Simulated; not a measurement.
System: rock-salt SrS. Method: HSE06 (plane waves, PAW).

Numerical settings: plane-wave cutoff 460 eV, 8×8×8 k mesh, Fermi–Dirac smearing 0.01 eV, scalar-relativistic PAW data made under PBE.

The cell is scaled about its equilibrium volume:

```csv
V (Å³/atom),P (GPa),direct gap at Γ (eV),smallest gap on the k mesh (eV)
26.081,3.01,4.971,3.348
26.724,1.53,4.824,3.404
27.454,0.05,4.665,3.460
28.140,-1.16,4.524,3.508
28.826,-2.22,4.389,3.550
```

The fundamental gap (3.46 eV at the equilibrium volume, on the SCF mesh) lies elsewhere than Γ–Γ.

Spin–orbit coupling is not included.
